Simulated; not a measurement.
Input file for the program: R-wB97X-V/def2-TZVPP on C2H6S (SMILES CCS), a point of a torsion scan.

Input:
```yaml
crystal:
  periodic: [false, false, false]
  atoms:
    - {symbol: C, position_ang: [-0.79141119, 0.50354504, 0.12003963]}
    - {symbol: C, position_ang: [0.10929900, -0.69617647, -0.08395510]}
    - {symbol: S, position_ang: [1.79876225, -0.43621289, 0.59507561]}
    - {symbol: H, position_ang: [-1.77453378, 0.29572056, -0.29886226]}
    - {symbol: H, position_ang: [-0.38435083, 1.38141238, -0.37837289]}
    - {symbol: H, position_ang: [-0.90899437, 0.72269009, 1.17980067]}
    - {symbol: H, position_ang: [-0.29009780, -1.57819440, 0.41715101]}
    - {symbol: H, position_ang: [0.23569529, -0.91809733, -1.14381566]}
    - {symbol: H, position_ang: [1.59281484, 0.79644864, 1.04711570]}
basis:
  gaussian:
    orbitals: def2-TZVPP
hamiltonian:
  xc: {name: wB97X-V}
scf: {lower_state_search: off}
```

Give the final energy of this run.

-477.9719 hartree.
